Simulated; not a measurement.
in.yaml

```yaml
crystal:
  periodic: [false, false, false]
  atoms:
    - {symbol: Si, position_ang: [0.000000, 0.000000, 0.000000]}
    - {symbol: Cl, position_ang: [0.000000, 0.000000, 2.287000]}
basis:
  gaussian: {orbitals: 6-31G}
magnetization: {spin_polarized: false, initial_magnetization: 1}
correlation: {method: sc_nevpt2, electrons: outside_noble_gas, active_space: {window: {electrons: 1, orbitals: 2}, states: [{multiplicity: 2, weights: [1, 1, 1]}], root: 0}}
accuracy: high
```

```sh
$ dft run in.yaml --threads 1 --pin off --events-out ev --progress --plain --max-ram 2393MiB
```

Output:

```
504 factors; integrals over basis functions are off by at most 3.6e-9 eV
mean field evaluation 1: about -20362.7133 eV, gradient 1.2e1 eV
mean field evaluation 2: about -20362.7636 eV, gradient 1.2e1 eV
mean field evaluation 4: about -20363.5241 eV, gradient 7.7e-1 eV
mean field evaluation 8: about -20363.5375 eV, gradient 1.9e-3 eV
mean field evaluation 16: about -20363.1968 eV, gradient 4.4e0 eV
mean field evaluation 32: about -20363.5303 eV, gradient 7.8e-1 eV
mean field -20363.53753793 eV, -748.3462016173 hartree, gradient 1.5e-8 eV, S^2 0.750000; 2 other end points of the search recorded, 0 dependent functions left out
reference -20363.53753793 eV, -748.3462016173 hartree; 16, 15 occupied and 10, 11 virtual orbitals, 504 factors
Error: 3 states are sought, and the space of determinants holds 2 states of this symmetry and spin
```

The run gave no result to rely on (stopped by an error).

Ran on 1 thread of AMD EPYC 9R45, shared host: 0.21 s wall, 0.17 GiB peak host memory.
